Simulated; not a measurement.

The task here is to estimate one member of a computed series from the others.

Program: an electronic-structure code, Gaussian basis. Level of theory: cc-pVDZ, core rule «outside noble gas», up to 6 orbitals frozen. These are calculated values, not measurements.

Plan: UHF; CCSD(T) on ROHF; CCSD(T) on UHF; BCCD(T) on ROHF; CISD; CCSDT(Q) on ROHF; CCSDT(Q) on UHF.

38 further runs of the same task are left out: 13 for a known fault of the program, 11 that didn't finish, 14 set aside as unsound or not needed.

## What is computed

The geometry is a PBE0/def2-TZVP stationary point (not a proven minimum) of the parent state, kept for this charge and spin.

4 atoms, charge 1, spin multiplicity 2.

Atoms are counted from 1 here; the program's logs count them from 0.

Bond lengths: Al1–N2 1.882 Å, Al1–H3 1.583 Å, Al1–H4 1.583 Å. Angles: N2–Al1–H3 118.0°, N2–Al1–H4 118.0°, H3–Al1–H4 123.9°.

The first run:

Input file in.yaml:

```yaml
crystal:
  periodic: [false, false, false]
  atoms:
    - {symbol: Al, position_ang: [0.000000, 0.000000, 0.578264]}
    - {symbol: N, position_ang: [0.000000, 0.000000, -1.304184]}
    - {symbol: H, position_ang: [0.000000, 1.396938, 1.321934]}
    - {symbol: H, position_ang: [0.000000, -1.396938, 1.321934]}
basis:
  gaussian: {orbitals: cc-pVDZ}
total_charge: 1
magnetization: {spin_polarized: true, initial_magnetization: 1}
hamiltonian: {xc: hf}
output: {orbitals: {seedname: orbitals}}
```

On the command line:

```bash
$ dft run in.yaml --threads 1 --pin off --events-out ev --progress --plain --max-ram 2393MiB
```

Among the steps run: UHF; CCSD(T) on ROHF; CCSD(T) on UHF; BCCD(T) on ROHF; CISD; CCSDT(Q) on ROHF; CCSDT(Q) on UHF.

One of the session's tables, all rows but one given; the rest of the session is left out.

```
   method  from RCCSDT(Q) (kcal/mol)
     ROHF                          ?
     RMP2                     +44.46
     UMP2                     +39.55
     CISD                     +22.65
    RCCSD                     +10.63
    UCCSD                      -1.13
 RCCSD(T)                      +3.67
 UCCSD(T)                     -15.03
  BCCD(T)                      +4.39
   RCCSDT                      +1.50
   UCCSDT                     -24.48
RCCSDT(Q)                          0
UCCSDT(Q)                     -28.65
```

Q: Estimate the row for ROHF from the others.

As computed: from RCCSDT(Q) (kcal/mol): +137.34. In the column «from RCCSDT(Q) (kcal/mol)» it is the highest.

Among the levels timed on like hardware and quicker than the yardstick, those that no quicker one beats, quickest first: CISD (2.1 s, +22.65 kcal/mol); RCCSD(T) (5.5 s, +3.67 kcal/mol).

Left out of the table: UHF (another determinant or state than the rows shown).

Caveats from the session: The determinant is far from a pure spin state, so its energy mixes those of several spin states (harmless only where they are near-degenerate, as at dissociation). The program flags UCCSD(T), UCCSDT(Q) as in doubt, so those rows may rest on another solution; read them beside their warnings. Warnings: spin contamination; coupled cluster took another determinant than the lowest; large T1 diagnostic. Restricted and unrestricted rows rest on different reference determinants; where their highest levels disagree by more than a few hundredths of an eV, they describe different states and don't form one ladder. Warnings in the runs' records: other amplitudes, lower state, large difference.

Run times: 7 timed runs behind this (inputs of 4 atoms) took 1.8 to 51 s of wall time each (median 5.5 s), on one thread of Arm Neoverse V2. Of these: BCCD(T)/cc-pVDZ, 5.5 s; CCSD(T)/cc-pVDZ (2 runs), 5.5 to 15 s each; CCSDT(Q)/cc-pVDZ (2 runs), 21 to 51 s each. The times give a sense of scale, and aren't a controlled comparison. The hosts were shared with other jobs. The program was a development build.
